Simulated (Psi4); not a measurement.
# B3LYP/def2-TZVP (sweep point 6) run of PN (phosphorus nitride)

What is the vertical singlet–triplet gap of PN (phosphorus nitride) at B3LYP/def2-TZVP (sweep point 6)? 

The results are computed with Psi4 1.11.

4 further runs of the same task are left out: 4 set aside as unsound or not needed.

## Step 1: Starting point

The species is PN (2 atoms), meant as a singlet with charge 0. SMILES: `N#P`. Geometry: the measured bond length.

Bond lengths: N1–P2 1.491 Å.

## Step 2: The energy at B3LYP/def2-TZVP (sweep point 6)

input.in

```
memory 1.6 GB

molecule molecule1 {
  0 1
  N      0.00000000     0.00000000     0.00000000
  P      0.00000000     0.00000000     2.81732843
  units au
  symmetry c1
}

set basis def2-TZVP
set puream true
set scf_type pk
set dft_radial_points 99
set dft_spherical_points 590
set d_convergence 1e-08
set e_convergence 1e-08

E, wfn = energy('b3lyp', return_wfn=True)
```

On the command line:

```bash
psi4 -i input.in -o input.out -n 1
```

input.out, cut to the lines that bear on the results:

```text
[...]
  Running in c1 symmetry.
[...]
  Nuclear repulsion =   37.269350240433290
[...]
  Multiplicity = 1
[...]
  Nalpha       = 11
  Nbeta        = 11
[...]
    Number of basis functions: 68
[...]
   @RKS iter   1:  -395.67985750653463   -5.89665e-02   1.44083e-02 DIIS/ADIIS
[...]
   @RKS iter  11:  -396.11579659956999   -4.03588e-12   6.83664e-09 DIIS
[...]
    Orbital Energies [Eh]
    ---------------------
    Doubly Occupied:
       1A    -77.103643     2A    -14.351340     3A     -6.592439
       4A     -4.753423     5A     -4.753423     6A     -4.748451
       7A     -0.853805     8A     -0.498337     9A     -0.337971
      10A     -0.337971    11A     -0.330316
[...]
  @RKS Final Energy:  -396.11579659956999
   => Energetics <=
    Nuclear Repulsion Energy =             37.2693502404332904
    One-Electron Energy =                -620.1412224151256396
    Two-Electron Energy =                 211.0072756213597245
    DFT Exchange-Correlation Energy =     -24.2512000462373045
    Empirical Dispersion Energy =           0.0000000000000000
    VV10 Nonlocal Energy =                  0.0000000000000000
    Total Energy =                       -396.1157965995699897
[...]
 Multipole Moments:
 ------------------------------------------------------------------------------------
     Multipole            Electronic (a.u.)      Nuclear  (a.u.)        Total (a.u.)
 ------------------------------------------------------------------------------------
 L = 1.  Multiply by 2.5417464519 to convert [e a0] to [Debye]
 Dipole X            :          0.0000000            0.0000000            0.0000000
 Dipole Y            :          0.0000000            0.0000000            0.0000000
 Dipole Z            :          1.5560261           -0.4240837            1.1319424
 Magnitude           :                                                    1.1319424
[...]
```

Run time: 5.1 s. Hardware: 1 thread of Intel Xeon Platinum 8375C at 2.90GHz (Ice Lake), shared host; peak memory 0.45 GiB.

## Step 3: The triplet, same level

calc.inp

```
memory 1600 mb

molecule m {
  0 3
  N      0.00000000     0.00000000     0.00000000
  P      0.00000000     0.00000000     2.81732843
  units au
  symmetry c1
}

set reference uks
set puream true
set scf_type pk
set dft_radial_points 99
set dft_spherical_points 590
set d_convergence 1e-08
set e_convergence 1e-08
set maxiter 100

energy("b3lyp/def2-TZVP")
print_variables()
```

On the command line:

```bash
psi4 calc.inp calc.out -n 1
```

calc.out, cut to the lines that bear on the results:

```text
[...]
  Running in c1 symmetry.
[...]
  Nuclear repulsion =   37.269350240433290
[...]
  Multiplicity = 3
[...]
  Nalpha       = 12
  Nbeta        = 10
[...]
    Number of basis functions: 68
[...]
   @UKS iter   1:  -395.58528871129408    3.56023e-02   1.33930e-02 ADIIS/DIIS
[...]
   @UKS iter  15:  -395.97222292933191   -1.08002e-12   1.38702e-09 DIIS
[...]
   @S^2 Observed:                2.016763509E+00
[...]
    Orbital Energies [Eh]
    ---------------------
    Alpha Occupied:
       1A    -77.120680     2A    -14.385247     3A     -6.603543
       4A     -4.767427     5A     -4.764382     6A     -4.761736
       7A     -0.896940     8A     -0.543903     9A     -0.402147
      10A     -0.378223    11A     -0.364700    12A     -0.181285
    Alpha Virtual:
      13A     -0.110298    14A      0.032588    15A      0.216686
      16A      0.217562    17A      0.217836    18A      0.252717
      19A      0.253236    20A      0.256103    21A      0.354304
      22A      0.355777    23A      0.361817    24A      0.383883
      25A      0.385113    26A      0.484608    27A      0.748523
[...]
  @UKS Final Energy:  -395.97222292933191
   => Energetics <=
    Nuclear Repulsion Energy =             37.2693502404332904
    One-Electron Energy =                -619.6899164139720142
    Two-Electron Energy =                 210.7083040787926791
    DFT Exchange-Correlation Energy =     -24.2599608345858684
    Empirical Dispersion Energy =           0.0000000000000000
    VV10 Nonlocal Energy =                  0.0000000000000000
    Total Energy =                       -395.9722229293319060
[...]
 Multipole Moments:
 ------------------------------------------------------------------------------------
     Multipole            Electronic (a.u.)      Nuclear  (a.u.)        Total (a.u.)
 ------------------------------------------------------------------------------------
 L = 1.  Multiply by 2.5417464519 to convert [e a0] to [Debye]
 Dipole X            :         -0.0000000            0.0000000           -0.0000000
 Dipole Y            :          0.0000000            0.0000000            0.0000000
 Dipole Z            :          0.9376173           -0.4240837            0.5135336
 Magnitude           :                                                    0.5135336
[...]
```

Wall time 8.4 s (1 thread of Intel Xeon Platinum 8375C at 2.90GHz (Ice Lake), shared host); peak memory 0.45 GiB.

## Step 4: Results

At B3LYP/def2-TZVP (sweep point 6):

| quantity | value |
| --- | --- |
| singlet: total energy | -396.11580 Eh |
| singlet: dipole moment | 2.88 D |
| singlet: HOMO energy | -8.99 eV |
| singlet: LUMO energy | -2.57 eV |
| singlet: HOMO–LUMO gap | 6.41 eV |
| triplet: total energy | -395.97222 Eh |
| triplet: dipole moment | 1.31 D |
| triplet: HOMO energy (highest over α and β) | -4.93 eV |
| triplet: ⟨S²⟩ | 2.017 |
| vertical energy of the triplet above the singlet | 3.907 eV |

At this shape the triplet lies 3.91 eV (377 kJ/mol) above the singlet.
